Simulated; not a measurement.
```yaml
crystal:
  periodic: [false, false, false]
  atoms:
    - {symbol: C, position_ang: [0.964569, 0.125755, 1.666630]}
    - {symbol: C, position_ang: [0.373865, 0.213988, 0.483043]}
    - {symbol: S, position_ang: [-0.601087, -1.063895, -0.194264]}
    - {symbol: C, position_ang: [-1.069858, -0.333084, -1.727975]}
    - {symbol: O, position_ang: [-0.759098, 0.752971, -2.123808]}
    - {symbol: H, position_ang: [1.558792, 0.951829, 2.037498]}
    - {symbol: H, position_ang: [0.881713, -0.751468, 2.297906]}
    - {symbol: H, position_ang: [0.449568, 1.086639, -0.157646]}
    - {symbol: H, position_ang: [-1.709964, -1.029134, -2.298584]}
basis:
  gaussian: {orbitals: "6-31++G**"}
magnetization: {spin_polarized: true, initial_magnetization: 1}
hamiltonian: {xc: {name: SVWN5}}
scf: {lower_state_search: light}
```

```sh
$ dft run in.yaml --threads 2 --pin off --events-out ev --progress --plain --max-ram 4352MiB
```

Shortened log:

```
Error: a molecule whose nuclei and cores have a total charge of 46 cannot have a net charge of 0 together with 1 unpaired electrons
```

Problem. Something in this input is off. What?

Solution. The number of unpaired electrons doesn't fit the electron count. The input was rejected before any iteration.
